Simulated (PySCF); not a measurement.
Species: C4H10P (charge -1).
SMILES: `C[P-]C(C)C`

A PySCF run (density fitting, gas phase, GFN2-xTB geometry) gave HOMO 1.58 eV, LUMO 5.59 eV.

Question: Which of these levels was it?
A. PBE0/pcSseg-1
B. OLYP/pcSseg-1
C. LDA/6-311+G(2d,p)

Answer: A. It is PBE0/pcSseg-1. All candidates on this geometry:

| level and settings | kind | basis functions | SCF cycles | E (Eh) | HOMO (eV) | LUMO (eV) |
| --- | --- | --- | --- | --- | --- | --- |
| LDA/6-311+G(2d,p), fitting basis def2-universal-jkfit | LDA | 203 | 13 | -497.0832 | 1.69 | 2.94 |
| OLYP/pcSseg-1, energy threshold 1e-11 Eh | GGA | 142 | 14 | -499.6609 | 2.73 | 4.94 |
| PBE0/pcSseg-1 | global hybrid | 142 | 12 | -499.4169 | 1.58 | 5.59 |

The nearest other candidate, by the summed differences of HOMO and LUMO, is OLYP/pcSseg-1: its HOMO differs by +1.15 eV and its LUMO by -0.65 eV. Cycle counts include a coarse-grid stage where the run had one. All basis functions are spherical, in the Pople sets too. The HOMO energy is positive at LDA/6-311+G(2d,p), OLYP/pcSseg-1 and PBE0/pcSseg-1; such an orbital is held in place by the finite basis.

The values belong to the conformer `[CH3:1][P-:2][CH:3]([CH3:4])[CH3:5]`: C1–P2–C3–C4 -76°.

Wall times with 15 atoms in the input: OLYP/pcSseg-1 NMR shielding, 19 s on one thread of Arm Neoverse V2; LDA/6-311+G(2d,p) NMR shielding, 19 s on one thread of Arm Neoverse V2; PBE0/pcSseg-1 NMR shielding, 38 s on one thread (processor not recorded). This isn't a like-for-like benchmark. Some hosts were shared with other jobs, which can slow a run.
